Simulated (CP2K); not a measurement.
# AM1 run of C2H3Al (SMILES [CH]1=[CH][AlH]1), part 2 of 2

CP2K 2026.2.

### Step 3. The doublet cation

gas.inp reads:

```
&GLOBAL
  PROJECT_NAME gas
  RUN_TYPE ENERGY
  PRINT_LEVEL MEDIUM
&END GLOBAL

&FORCE_EVAL
  METHOD Quickstep
  &DFT
    CHARGE 1
    MULTIPLICITY 2
    LSD T
    &QS
      METHOD AM1
      EPS_DEFAULT 1.0E-10
      &SE
        &COULOMB
          CUTOFF [angstrom] 50
          RC_RANGE [angstrom] 0
        &END COULOMB
        &EXCHANGE
          CUTOFF [angstrom] 50
          RC_RANGE [angstrom] 0
        &END EXCHANGE
      &END SE
    &END QS
    &POISSON
      PERIODIC NONE
      POISSON_SOLVER ANALYTIC
    &END POISSON
    &SCF
      SCF_GUESS ATOMIC
      EPS_SCF 1.0E-06
      MAX_SCF 80
      ADDED_MOS 8
      &DIAGONALIZATION
        ALGORITHM STANDARD
      &END DIAGONALIZATION
      &MIXING
        METHOD DIRECT_P_MIXING
        ALPHA 0.4
      &END MIXING
    &END SCF
    &PRINT
      &MOMENTS
        PERIODIC F
        REFERENCE COM
        MAX_MOMENT 1
      &END MOMENTS
      &MO ON
        ENERGIES T
        OCCUPATION_NUMBERS T
        NDIGITS 6
        &EACH
          QS_SCF 0
        &END EACH
        ADD_LAST NUMERIC
      &END MO
      &HIRSHFELD OFF
      &END HIRSHFELD
    &END PRINT
  &END DFT
  &SUBSYS
    # vacuum box
    &CELL
      ABC [angstrom] 12.2 12 14.4
      PERIODIC NONE
    &END CELL
    &COORD
      C     -0.663740    -0.508690    -0.307960
      C      0.491990     0.161440    -0.729370
      Al     0.194860     0.385930     1.151810
      H     -1.316290    -1.085430    -0.966510
      H      0.852390     0.170710    -1.759560
      H      0.440790     0.876050     2.611600
    &END COORD
    &TOPOLOGY
      &CENTER_COORDINATES
      &END CENTER_COORDINATES
    &END TOPOLOGY
  &END SUBSYS
&END FORCE_EVAL
```

The run is started by

```sh
$ OMP_NUM_THREADS=1 cp2k.psmp -i gas.inp > gas.out 2>&1
```

Output:

```text
CP2K| version string:                                       CP2K version 2026.2
 CP2K| Input file name                                                   gas.inp

 GLOBAL| Basis set file name                                           BASIS_SET
 GLOBAL| Potential file name                                           POTENTIAL
 GLOBAL| Coordinate file name                                      __STD_INPUT__
 GLOBAL| Method name                                                        CP2K
 GLOBAL| Project name                                                        gas
 GLOBAL| Run type                                                         ENERGY
 GLOBAL| FFT library                                                       FFTW3
 GLOBAL| Diagonalization library                                       ScaLAPACK
 GLOBAL| Global print level                                               MEDIUM
 GLOBAL| Total number of message passing processes                             1
 GLOBAL| Number of threads for this process                                    1
 GLOBAL| CPU model name           Intel(R) Xeon(R) Platinum 8259CL CPU @ 2.50GHz

 CELL| Volume [angstrom^3]:                                          2108.160000
 CELL| Vector a [angstrom]:      12.200     0.000     0.000   |a| =    12.200000
 CELL| Vector b [angstrom]:       0.000    12.000     0.000   |b| =    12.000000
 CELL| Vector c [angstrom]:       0.000     0.000    14.400   |c| =    14.400000
 CELL| Angle (b,c), alpha [degree]:                                    90.000000
 CELL| Angle (a,c), beta  [degree]:                                    90.000000
 CELL| Angle (a,b), gamma [degree]:                                    90.000000
 CELL| Numerically orthorhombic:                                             YES
 CELL| Periodicity                                                          NONE

 GENERATE|  Preliminary Number of Bonds generated:                             0
 GENERATE|  Achieved consistency in connectivity generation.

                                   2008 - 2015

 SEMIEMPIRICAL|                             Coulomb Integral cutoff/taper values
 SEMIEMPIRICAL| Cutoff [a.u.]                                             94.486
 SEMIEMPIRICAL| Taper  [a.u.]                                             94.486
 SEMIEMPIRICAL| Range  [a.u.]                                              0.000

 SEMIEMPIRICAL|                            Exchange Integral cutoff/taper values
 SEMIEMPIRICAL| Cutoff [a.u.]                                             94.486
 SEMIEMPIRICAL| Taper  [a.u.]                                             94.486
 SEMIEMPIRICAL| Range  [a.u.]                                              0.000

 ATOMIC KIND INFORMATION

  1. Atomic kind: C                                     Number of atoms:       2

     Orbital Basis Set                                             Carbon_STO-6G

       Number of orbital shell sets:                                           2
       Number of orbital shells:                                               2
       Number of primitive Cartesian functions:                               12
       Number of Cartesian basis functions:                                    4
       Number of spherical basis functions:                                    4
       Norm type:                                                              2

     AE Potential information for                                         Carbon
       Gaussian exponent of the core charge distribution:               3.373250
       Electronic configuration (s p d ...):                       2   2   0   0

  2. Atomic kind: Al                                    Number of atoms:       1

     Orbital Basis Set                                          Aluminium_STO-6G

       Number of orbital shell sets:                                           2
       Number of orbital shells:                                               2
       Number of primitive Cartesian functions:                               12
       Number of Cartesian basis functions:                                    4
       Number of spherical basis functions:                                    4
       Norm type:                                                              2

     AE Potential information for                                      Aluminium
       Gaussian exponent of the core charge distribution:               1.436369
       Electronic configuration (s p d ...):                       2   1   0   0

  3. Atomic kind: H                                     Number of atoms:       3

     Orbital Basis Set                                           Hydrogen_STO-6G

       Number of orbital shell sets:                                           1
       Number of orbital shells:                                               1
       Number of primitive Cartesian functions:                                6
       Number of Cartesian basis functions:                                    1
       Number of spherical basis functions:                                    1
       Norm type:                                                              2

     AE Potential information for                                       Hydrogen
       Gaussian exponent of the core charge distribution:              12.500000
       Electronic configuration (s p d ...):                       1   0   0   0

 MOLECULE KIND INFORMATION

 All atoms are their own molecule, skipping detailed information

 TOTAL NUMBERS AND MAXIMUM NUMBERS

  Total number of            - Atomic kinds:                                   3
                             - Atoms:                                          6
                             - Shell sets:                                     9
                             - Shells:                                         9
                             - Primitive Cartesian functions:                 54
                             - Cartesian basis functions:                     15
                             - Spherical basis functions:                     15

  Maximum angular momentum of the orbital basis functions:                     1

 MODULE QUICKSTEP: ATOMIC COORDINATES IN ANGSTROM

   Atom Kind Element         X             Y             Z       Z(eff)     Mass
      1    1 C     6      5.668210      5.596000      6.466020   4.0000  12.0107
      2    1 C     6      6.823940      6.266130      6.044610   4.0000  12.0107
      3    2 Al   13      6.526810      6.490620      7.925790   3.0000  26.9815
      4    3 H     1      5.015660      5.019260      5.807470   1.0000   1.0079
      5    3 H     1      7.184340      6.275400      5.014420   1.0000   1.0079
      6    3 H     1      6.772740      6.980740      9.385580   1.0000   1.0079

 SCF PARAMETERS         Density guess:                                    ATOMIC
                        --------------------------------------------------------
                        max_scf:                                              80
                        max_scf_history:                                       0
                        max_diis:                                              4
                        --------------------------------------------------------
                        eps_scf:                                        1.00E-06
                        eps_scf_history:                                0.00E+00
                        eps_diis:                                       1.00E-01
                        eps_eigval:                                     1.00E-05
                        --------------------------------------------------------
                        level_shift [a.u.]:                             0.000000
                        added MOs                                         8    8
                        --------------------------------------------------------
                        Mixing method:                           DIRECT_P_MIXING
                        --------------------------------------------------------
                        No outer SCF

 PW_GRID| Information for grid number                                          1
 PW_GRID| Cutoff [a.u.]                                                      1.0
 PW_GRID| spherical cutoff:                                                   NO
 PW_GRID|   Bounds   1             -6       5                Points:          12
 PW_GRID|   Bounds   2             -6       5                Points:          12
 PW_GRID|   Bounds   3             -7       7                Points:          15
 PW_GRID| Volume element (a.u.^3)   6.586         Volume (a.u.^3)     14226.5690
 PW_GRID| Grid span                                                    FULLSPACE

 POISSON| Solver                                                        ANALYTIC
 POISSON| Periodicity                                                       NONE

 Extrapolation method: initial_guess

 Spin 1

 Number of electrons:                                                          7
 Number of occupied orbitals:                                                  7
 Number of molecular orbitals:                                                15

 Spin 2

 Number of electrons:                                                          6
 Number of occupied orbitals:                                                  6
 Number of molecular orbitals:                                                14

 Number of orbital functions:                                                 15
 Number of independent orbital functions:                                     15

 SCF WAVEFUNCTION OPTIMIZATION

  Step     Update method      Time    Convergence         Total energy    Change
  ------------------------------------------------------------------------------
     1 P_Mix/Diag. 0.40E+00    0.0     0.40453843        -8.4791325903 -8.48E+00
     2 P_Mix/Diag. 0.40E+00    0.0     0.23157601        -9.7189314928 -1.24E+00
     3 P_Mix/Diag. 0.40E+00    0.0     0.13653819       -10.6435052271 -9.25E-01
     4 P_Mix/Diag. 0.40E+00    0.0     0.08067250       -11.2652238085 -6.22E-01
     5 DIIS/Diag.  0.31E-02    0.0     0.06561130       -11.6631345575 -3.98E-01
     6 DIIS/Diag.  0.21E-02    0.0     0.00684763       -12.2981686569 -6.35E-01
     7 DIIS/Diag.  0.79E-03    0.0     0.04257012       -12.2982680191 -9.94E-05
     8 DIIS/Diag.  0.11E-01    0.0     0.01373087       -12.2923714371  5.90E-03
     9 DIIS/Diag.  0.75E-02    0.0     0.03219371       -12.2955371170 -3.17E-03
    10 DIIS/Diag.  0.17E-03    0.0     0.00083322       -12.2983076217 -2.77E-03
    11 DIIS/Diag.  0.10E-03    0.0     0.00068957       -12.2983089187 -1.30E-06
    12 DIIS/Diag.  0.45E-04    0.0     0.00027370       -12.2983093130 -3.94E-07
    13 DIIS/Diag.  0.14E-04    0.0     0.00008328       -12.2983093936 -8.06E-08
    14 DIIS/Diag.  0.12E-04    0.0     0.00006950       -12.2983094110 -1.74E-08
    15 DIIS/Diag.  0.11E-04    0.0     0.00015087       -12.2983094225 -1.15E-08
    16 DIIS/Diag.  0.96E-05    0.0     0.00027551       -12.2983094414 -1.90E-08
    17 DIIS/Diag.  0.63E-05    0.0     0.00020703       -12.2983094649 -2.35E-08
    18 DIIS/Diag.  0.43E-05    0.0     0.00012954       -12.2983094744 -9.42E-09
    19 DIIS/Diag.  0.28E-05    0.0     0.00005681       -12.2983094773 -2.96E-09
    20 DIIS/Diag.  0.17E-05    0.0     0.00002967       -12.2983094781 -7.67E-10
    21 DIIS/Diag.  0.94E-06    0.0     0.00001049       -12.2983094783 -2.45E-10
    22 DIIS/Diag.  0.65E-06    0.0     0.00000940       -12.2983094784 -8.05E-11
    23 DIIS/Diag.  0.32E-06    0.0     0.00000413       -12.2983094785 -6.16E-11
    24 DIIS/Diag.  0.23E-06    0.0     0.00000274       -12.2983094785 -1.32E-11
    25 DIIS/Diag.  0.23E-06    0.0     0.00000082       -12.2983094785 -2.22E-12

  *** SCF run converged in    25 steps ***

  Core-core repulsion energy [eV]:                            498.91907902595153
  Core Hamiltonian energy [eV]:                              -501.42353900783445
  Two-electron integral energy [eV]:                         -664.29912004772098
  Electronic energy [eV]:                                    -833.57309903169494

  Total energy [eV]:                                         -334.65402000574340

  Atomic reference energy [eV]:                               347.28774788577709
  Heat of formation [kcal/mol]:                               291.34070915558186

 MO| ALPHA EIGENVALUES AND OCCUPATION NUMBERS
 MO|
 MO|  Index      Eigenvalue [a.u.]        Eigenvalue [eV]             Occupation
 MO|      1              -1.432971             -38.993119               1.000000
 MO|      2              -0.957277             -26.048825               1.000000
 MO|      3              -0.810202             -22.046727               1.000000
 MO|      4              -0.692739             -18.850394               1.000000
 MO|      5              -0.641547             -17.457381               1.000000
 MO|      6              -0.610947             -16.624711               1.000000
 MO|      7              -0.600547             -16.341715               1.000000
 MO|      8              -0.217504              -5.918581               0.000000
 MO|      9              -0.209730              -5.707036               0.000000
 MO|     10              -0.190790              -5.191660               0.000000
 MO|     11              -0.185771              -5.055079               0.000000
 MO|     12              -0.098596              -2.682945               0.000000
 MO|     13              -0.054628              -1.486515               0.000000
 MO|     14              -0.035806              -0.974339               0.000000
 MO|     15              -0.026566              -0.722901               0.000000
 MO| Sum:                                                               7.000000
 MO| E(Fermi):           -0.600547 a.u.        -16.341715 eV
 MO| Band gap:            0.383043 a.u.         10.423133 eV

 MO| BETA EIGENVALUES AND OCCUPATION NUMBERS
 MO|
 MO|  Index      Eigenvalue [a.u.]        Eigenvalue [eV]             Occupation
 MO|      1              -1.406963             -38.285405               1.000000
 MO|      2              -0.921928             -25.086948               1.000000
 MO|      3              -0.773951             -21.060270               1.000000
 MO|      4              -0.688200             -18.726884               1.000000
 MO|      5              -0.620039             -16.872128               1.000000
 MO|      6              -0.599369             -16.309648               1.000000
 MO|      7              -0.313224              -8.523258               0.000000
 MO|      8              -0.216580              -5.893452               0.000000
 MO|      9              -0.198203              -5.393369               0.000000
 MO|     10              -0.176509              -4.803056               0.000000
 MO|     11              -0.156202              -4.250482               0.000000
 MO|     12              -0.093560              -2.545883               0.000000
 MO|     13              -0.037440              -1.018806               0.000000
 MO|     14              -0.026463              -0.720092               0.000000
 MO| Sum:                                                               6.000000
 MO| E(Fermi):           -0.599369 a.u.        -16.309648 eV
 MO| Band gap:            0.286145 a.u.          7.786390 eV

 POPULATION ANALYSIS

 # Atom  Element  Kind  Atomic population (alpha,beta)   Net charge  Spin moment
      1     C        1           2.309348     1.930427    -0.239775     0.378921
      2     C        1           2.314144     1.923180    -0.237324     0.390964
      3     Al       2           1.103492     1.023606     0.872902     0.079886
      4     H        3           0.411825     0.321370     0.266805     0.090454
      5     H        3           0.411644     0.321879     0.266478     0.089765
      6     H        3           0.449548     0.479539     0.070913    -0.029991
 # Total charge and spin         7.000000     6.000000     1.000000

 SE_DIPOLE| Dipole type                                             non-periodic
 SE_DIPOLE| Moment [a.u.]          -0.02567165      -0.05410708      -0.15868999
 SE_DIPOLE| Moment [Debye]         -0.06525082      -0.13752646      -0.40334968
 SE_DIPOLE| Derivative [a.u.]       0.00000000       0.00000000       0.00000000

 ENERGY| Total FORCE_EVAL ( QS ) energy [hartree]            -12.298309478483656

 MEMORY| Estimated peak process memory [MiB]                                 187

 -------------------------------------------------------------------------------
 ----                             MULTIGRID INFO                            ----
 -------------------------------------------------------------------------------
 total grid count     :           930              cutoff [a.u.]            1.00

 -------------------------------------------------------------------------------
 -                                                                             -
 -                                T I M I N G                                  -
 -                                                                             -
 -------------------------------------------------------------------------------
 SUBROUTINE                       CALLS  ASD         SELF TIME        TOTAL TIME
                                MAXIMUM       AVERAGE  MAXIMUM  AVERAGE  MAXIMUM
 CP2K                                 1  1.0    0.004    0.004    0.108    0.108
 qs_energies                          1  2.0    0.000    0.000    0.097    0.097
 scf_env_do_scf                       1  3.0    0.000    0.000    0.096    0.096
 scf_env_do_scf_inner_loop           25  4.0    0.002    0.002    0.095    0.095
 qs_scf_new_mos                      25  5.0    0.000    0.000    0.074    0.074
 calculate_dm_sparse                 50  6.0    0.000    0.000    0.045    0.045
 cp_dbcsr_plus_fm_fm_t               50  7.0    0.001    0.001    0.045    0.045
 dbcsr_multiply_generic              50  8.0    0.002    0.002    0.033    0.033
 make_m2s                           100  9.0    0.001    0.001    0.018    0.018
 qs_ks_update_qs_env                 25  5.0    0.000    0.000    0.017    0.017
 rebuild_ks_matrix                   25  6.0    0.000    0.000    0.016    0.016
 build_se_fock_matrix                25  7.0    0.000    0.000    0.016    0.016
 build_fock_matrix_coulomb           25  8.0    0.002    0.002    0.013    0.013
 dbcsr_complete_redistribute        150  8.3    0.005    0.005    0.013    0.013
 eigensolver_simple                  50  6.0    0.002    0.002    0.011    0.011
 -------------------------------------------------------------------------------

 -------------------------------------------------------------------------------
```

Run time: 1.1 s. Hardware: 1 thread of Intel Xeon Platinum 8259CL at 2.50GHz (Skylake/Cascade Lake), shared host; peak memory 0.19 GiB.

### Step 4. What came out

The summary covers parts 1 to 2.

At AM1:

| quantity | value |
| --- | --- |
| singlet C2H3Al: total energy | -12.62641 Eh |
| singlet C2H3Al: dipole moment | 0.21 D |
| singlet C2H3Al: HOMO energy | -9.41 eV |
| singlet C2H3Al: heat of formation | 85.5 kcal/mol |
| doublet cation: total energy | -12.29831 Eh |
| doublet cation: HOMO energy (highest over α and β) | -16.31 eV |
| doublet cation: LUMO energy (lowest over α and β) | -8.52 eV |
| doublet cation: heat of formation | 291.3 kcal/mol |
| vertical ionisation energy (to the doublet cation) | 8.928 eV |

**Reading.** Removing an electron at fixed nuclei costs 8.93 eV (861 kJ/mol).
